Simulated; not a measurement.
# H6N2Si: structure from calculated spectroscopic constants

These gas-phase data were calculated for one isomer of H6N2Si at r2SCAN-D4/def2-SVP (harmonic, unscaled wavenumbers; equilibrium rotational constants with average atomic masses):

* rotational constants: 31.09, 5.38, 4.976 GHz
* all wavenumbers above 1500 cm⁻¹: 3533, 3516, 3445, 2216, 2214, 2183, 1665
* dipole moment: 2.26 D (PBE0/def2-TZVPD)

Candidates:

(1) `NN[SiH3]`, a singlet
(2) `N[SiH2]N`, a singlet

Which structure fits?

Candidate (1). 3 modes lie between 3250 and 3800 cm⁻¹, one for each N–H bond, while (2) has 4.

The same quantities for all candidates:

|  | rotational constants (GHz) | wavenumbers above 1500 cm⁻¹ | dipole (D) | E above the lowest, r2SCAN-D4/def2-SVP (kcal/mol) |
| --- | --- | --- | --- | --- |
| (1) | 31.09, 5.38, 4.976 | 3533, 3516, 3445, 2216, 2214, 2183, 1665 | 2.26 | 52.3 |
| (2) | 19.78, 6.816, 5.543 | 3688, 3687, 3583, 3582, 2178, 2160, 1539, 1535 | 0.57 | 0.0 |

Each candidate is one conformer. Programs: an electronic-structure code.

Time and hardware: 6 timed runs behind this (inputs of 9 atoms) took 4.8 to 95 s of wall time each (median 24 s), on one thread of Arm Neoverse V2. The hosts were shared, so the times are rough. The program was a development build.
